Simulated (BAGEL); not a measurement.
# C4H4N2 (succinonitrile) at HF/cc-pVDZ (density fitting with cc-pvqz-jkfit)

What is the vertical ionisation energy of C4H4N2 (succinonitrile) at HF/cc-pVDZ (density fitting with cc-pvqz-jkfit)? 

Program for the calculation: BAGEL 1.2.2.

5 further runs of the same task are left out: 5 that didn't finish.

## Step 1: The molecule

The species is C4H4N2 (10 atoms), meant as a singlet with charge 0. SMILES: `N#CCCC#N`. Geometry: relaxed at PBE0-D4/def2-TZVP. This is one conformer, not always the lowest.

Bond lengths: N1–C2 1.149 Å, C2–C3 1.453 Å, C3–C4 1.536 Å, C4–C5 1.453 Å, C5–N6 1.149 Å, C3–H7 1.093 Å, C3–H8 1.093 Å, C4–H9 1.093 Å, C4–H10 1.093 Å. Some angles: N1–C2–C3 178.7°, C2–C3–C4 111.1°, C3–C4–C5 111.1°, C4–C5–N6 178.7°, C2–C3–H7 108.9°, C2–C3–H8 108.9°, C4–C3–H7 110.3°, C4–C3–H8 110.3°, C3–C4–H9 110.3°, C3–C4–H10 110.3°.

## Step 2: A single-point energy at HF/cc-pVDZ (density fitting with cc-pvqz-jkfit)

job.json

```json
{ "bagel" : [

{
  "title" : "molecule",
  "basis" : "cc-pvdz.json",
  "df_basis" : "cc-pvqz-jkfit",
  "angstrom" : true,
  "geometry" : [
    { "atom" : "N", "xyz" : [   -1.530220,   -2.083450,    1.441060 ] },
    { "atom" : "C", "xyz" : [   -1.167830,   -1.107160,    0.955810 ] },
    { "atom" : "C", "xyz" : [   -0.682880,    0.112330,    0.332450 ] },
    { "atom" : "C", "xyz" : [    0.682730,   -0.112390,   -0.332700 ] },
    { "atom" : "C", "xyz" : [    1.168020,    1.107250,   -0.955510 ] },
    { "atom" : "N", "xyz" : [    1.530730,    2.083680,   -1.440240 ] },
    { "atom" : "H", "xyz" : [   -1.413810,    0.447600,   -0.407180 ] },
    { "atom" : "H", "xyz" : [   -0.610070,    0.894280,    1.092030 ] },
    { "atom" : "H", "xyz" : [    0.609820,   -0.894040,   -1.092580 ] },
    { "atom" : "H", "xyz" : [    1.413520,   -0.448100,    0.406870 ] }
  ]
},
{
  "title" : "hf"
},
{
  "title" : "print",
  "file" : "orbitals.molden",
  "orbitals" : true
}

]}
```

The basis set cc-pVDZ is read from a file made from the Basis Set Exchange's data (not shown).

Started as:

```console
$ BAGEL_NUM_THREADS=1 BAGEL job.json > job.out
```

What it wrote:

```text
* using 1 threads per process

  ===============================================================
  ===============================================================

  *** Geometry ***

  { "atom" : "N", "xyz" : [     -2.891697,     -3.937150,      2.723209 ] },
  { "atom" : "C", "xyz" : [     -2.206879,     -2.092229,      1.806219 ] },
  { "atom" : "C", "xyz" : [     -1.290456,      0.212273,      0.628239 ] },
  { "atom" : "C", "xyz" : [      1.290173,     -0.212386,     -0.628712 ] },
  { "atom" : "C", "xyz" : [      2.207238,      2.092399,     -1.805652 ] },
  { "atom" : "N", "xyz" : [      2.892660,      3.937585,     -2.721659 ] },
  { "atom" : "H", "xyz" : [     -2.671714,      0.845841,     -0.769459 ] },
  { "atom" : "H", "xyz" : [     -1.152865,      1.689944,      2.063638 ] },
  { "atom" : "H", "xyz" : [      1.152393,     -1.689491,     -2.064677 ] },
  { "atom" : "H", "xyz" : [      2.671166,     -0.846786,      0.768873 ] },

  Number of auxiliary basis functions:      840

  Since a DF basis is specified, we compute 2- and 3-index integrals:
    o Being stored without compression. Storage requirement is 0.073 GB

  Number of basis functions:      104
  Number of electrons      :       42

    * METHOD: MOLECULE                             0.63

  *** RHF ***

  === Nuclear Repulsion ===
   179.9702766298

      * DIIS with orbital gradients will be used.

  === RHF iteration (cc-pvdz.json) ===
      0       -262.40220386          0.01581630           0.13
      1       -262.52661158          0.01559937           0.12
      2       -262.70469514          0.00203685           0.12
      3       -262.70948016          0.00057414           0.12
      4       -262.70988766          0.00012495           0.12
      5       -262.70991484          0.00004185           0.12
      6       -262.70991787          0.00001569           0.12
      7       -262.70991824          0.00000334           0.12
      8       -262.70991826          0.00000219           0.12
      9       -262.70991826          0.00000111           0.12
     10       -262.70991827          0.00000044           0.12
     11       -262.70991827          0.00000013           0.12
     12       -262.70991827          0.00000004           0.12
     13       -262.70991827          0.00000001           0.12
     14       -262.70991827          0.00000000           0.13
    * SCF iteration converged.

    * Permanent dipole moment:
           (    0.000377,     0.000166,     0.000607) a.u.

    * METHOD: HF                                   2.10

    * METHOD: PRINT                                0.01

  ===============================================================
```

It took 2.9 s on 1 thread of Intel Xeon 6975P-C (Granite Rapids), shared host; peak memory 0.23 GiB.

## Step 3: The doublet cation at the same level

calc.json

```json
{ "bagel": [

{
  "title": "molecule",
  "basis": "cc-pvdz.json",
  "df_basis": "cc-pvqz-jkfit",
  "angstrom": true,
  "geometry": [
    { "atom": "N", "xyz": [      -1.530220,      -2.083450,       1.441060 ] },
    { "atom": "C", "xyz": [      -1.167830,      -1.107160,       0.955810 ] },
    { "atom": "C", "xyz": [      -0.682880,       0.112330,       0.332450 ] },
    { "atom": "C", "xyz": [       0.682730,      -0.112390,      -0.332700 ] },
    { "atom": "C", "xyz": [       1.168020,       1.107250,      -0.955510 ] },
    { "atom": "N", "xyz": [       1.530730,       2.083680,      -1.440240 ] },
    { "atom": "H", "xyz": [      -1.413810,       0.447600,      -0.407180 ] },
    { "atom": "H", "xyz": [      -0.610070,       0.894280,       1.092030 ] },
    { "atom": "H", "xyz": [       0.609820,      -0.894040,      -1.092580 ] },
    { "atom": "H", "xyz": [       1.413520,      -0.448100,       0.406870 ] }
  ]
},

{ "title": "uhf", "charge": 1, "nopen": 1 },

{ "title": "print", "file": "orbitals.molden", "orbitals": true }

]}
```

The basis set cc-pVDZ is read from a file made from the Basis Set Exchange's data (not shown).

Started as:

```console
$ BAGEL_NUM_THREADS=1 BAGEL calc.json > calc.out
```

What it wrote:

```text
* using 1 threads per process

  ===============================================================
  ===============================================================

  *** Geometry ***

  { "atom" : "N", "xyz" : [     -2.891697,     -3.937150,      2.723209 ] },
  { "atom" : "C", "xyz" : [     -2.206879,     -2.092229,      1.806219 ] },
  { "atom" : "C", "xyz" : [     -1.290456,      0.212273,      0.628239 ] },
  { "atom" : "C", "xyz" : [      1.290173,     -0.212386,     -0.628712 ] },
  { "atom" : "C", "xyz" : [      2.207238,      2.092399,     -1.805652 ] },
  { "atom" : "N", "xyz" : [      2.892660,      3.937585,     -2.721659 ] },
  { "atom" : "H", "xyz" : [     -2.671714,      0.845841,     -0.769459 ] },
  { "atom" : "H", "xyz" : [     -1.152865,      1.689944,      2.063638 ] },
  { "atom" : "H", "xyz" : [      1.152393,     -1.689491,     -2.064677 ] },
  { "atom" : "H", "xyz" : [      2.671166,     -0.846786,      0.768873 ] },

  Number of auxiliary basis functions:      840

  Since a DF basis is specified, we compute 2- and 3-index integrals:
    o Being stored without compression. Storage requirement is 0.073 GB

  Number of basis functions:      104
  Number of electrons      :       42

    * METHOD: MOLECULE                             0.63

  *** Open-shell HF ***

  === Nuclear Repulsion ===
   179.9702766298

      * DIIS with orbital gradients will be used.

  === UHF iteration (cc-pvdz.json) ===
      0       -261.89828621          0.03447250           0.26
      1       -262.00265938          0.03615560           0.25
      2       -262.01668302          0.03311119           0.25
      3       -262.24801839          0.00282841           0.25
      4       -262.25393229          0.00115182           0.25
      5       -262.25689432          0.00066860           0.25
      6       -262.25844421          0.00023791           0.25
      7       -262.25858582          0.00014569           0.25
      8       -262.25869069          0.00006639           0.25
      9       -262.25872665          0.00004455           0.26
     10       -262.25875506          0.00002779           0.25
     11       -262.25878113          0.00003110           0.26
     12       -262.25877533          0.00002843           0.25
     13       -262.25877638          0.00002361           0.25
     14       -262.25880217          0.00001529           0.26
     15       -262.25882336          0.00001111           0.25
     16       -262.25883216          0.00000959           0.25
     17       -262.25884609          0.00000842           0.25
     18       -262.25885378          0.00000636           0.25
     19       -262.25885657          0.00000528           0.25
     20       -262.25885764          0.00000527           0.25
     21       -262.25885773          0.00000557           0.25
     22       -262.25885760          0.00000516           0.25
     23       -262.25885706          0.00000419           0.25
     24       -262.25885700          0.00000347           0.25
     25       -262.25885728          0.00000359           0.25
     26       -262.25885722          0.00000258           0.26
     27       -262.25885762          0.00000252           0.25
     28       -262.25885786          0.00000183           0.25
     29       -262.25885809          0.00000150           0.25
     30       -262.25885831          0.00000124           0.24
     31       -262.25885841          0.00000104           0.25
     32       -262.25885846          0.00000083           0.25
     33       -262.25885846          0.00000074           0.25
     34       -262.25885847          0.00000075           0.24
     35       -262.25885847          0.00000075           0.26
     36       -262.25885846          0.00000074           0.25
     37       -262.25885846          0.00000071           0.24
     38       -262.25885845          0.00000071           0.24
     39       -262.25885844          0.00000071           0.25
     40       -262.25885845          0.00000076           0.25
     41       -262.25885843          0.00000064           0.25
     42       -262.25885843          0.00000059           0.25
     43       -262.25885845          0.00000057           0.25
     44       -262.25885845          0.00000058           0.25
     45       -262.25885847          0.00000034           0.25
     46       -262.25885848          0.00000026           0.25
     47       -262.25885848          0.00000016           0.25
     48       -262.25885848          0.00000013           0.25
     49       -262.25885848          0.00000010           0.25
     50       -262.25885848          0.00000009           0.25
     51       -262.25885848          0.00000009           0.25
     52       -262.25885848          0.00000008           0.26
     53       -262.25885848          0.00000010           0.27
     54       -262.25885848          0.00000009           0.28
     55       -262.25885848          0.00000009           0.28
     56       -262.25885848          0.00000008           0.26
     57       -262.25885848          0.00000008           0.26
     58       -262.25885848          0.00000008           0.26
     59       -262.25885848          0.00000008           0.26
     60       -262.25885848          0.00000008           0.26
     61       -262.25885848          0.00000008           0.26
     62       -262.25885848          0.00000008           0.25
     63       -262.25885848          0.00000007           0.25
     64       -262.25885848          0.00000006           0.25
     65       -262.25885848          0.00000006           0.25
     66       -262.25885848          0.00000004           0.25
     67       -262.25885848          0.00000004           0.25
     68       -262.25885848          0.00000004           0.25
     69       -262.25885848          0.00000003           0.25
     70       -262.25885848          0.00000002           0.24
     71       -262.25885848          0.00000002           0.25
     72       -262.25885848          0.00000002           0.24
     73       -262.25885848          0.00000002           0.25
     74       -262.25885848          0.00000002           0.24
     75       -262.25885848          0.00000002           0.24
     76       -262.25885848          0.00000002           0.24
     77       -262.25885848          0.00000002           0.24
     78       -262.25885848          0.00000002           0.24
     79       -262.25885848          0.00000002           0.25
     80       -262.25885848          0.00000001           0.24
     81       -262.25885848          0.00000001           0.25
     82       -262.25885848          0.00000001           0.24
    * SCF iteration converged.

    * S^2 (UHF) is 0.8234

    * Permanent dipole moment:
           (    0.000306,     0.000133,     0.000475) a.u.

    * METHOD: UHF                                 21.11

    * METHOD: PRINT                                0.01

  ===============================================================
```

Run time: 22 s. Hardware: 1 thread of Intel Xeon 6975P-C (Granite Rapids), shared host; peak memory 0.23 GiB.

## Step 4: What came out

Level: HF/cc-pVDZ (density fitting with cc-pvqz-jkfit).

| quantity | value |
| --- | --- |
| singlet C4H4N2: total energy | -262.70992 Eh |
| singlet C4H4N2: dipole moment | 0.00 D |
| singlet C4H4N2: HOMO energy | -12.81 eV |
| singlet C4H4N2: LUMO energy | 3.72 eV |
| singlet C4H4N2: HOMO–LUMO gap | 16.53 eV |
| doublet cation: total energy | -262.25886 Eh |
| doublet cation: ⟨S²⟩ | 0.823 |
| vertical ionisation energy (to the doublet cation) | 12.274 eV |

Removing an electron at fixed nuclei costs 12.27 eV (1184 kJ/mol). The negative HOMO energy of the first species, 12.81 eV, lies 0.54 eV above that difference.
